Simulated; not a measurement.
## Volume per atom (Å³) in related cells

A. Na (bcc, Im-3m)
B. K (bcc, Im-3m)

Computed with an electronic-structure code (plane waves, PAW), the program's default PAW set. Each column's cells are at rest at that level. No structure search was made; lower ones may exist.

| system | PBE | r2SCAN (own geometry) |
|---|---|---|
| A | 37.26 | 37.72 |
| B | 73.57 | 76.50 |

With PBE the value of B exceeds that of A by 36.31 Å³. With r2SCAN (own geometry) the value of B exceeds that of A by 38.78 Å³.

The program is a code for electronic structure.
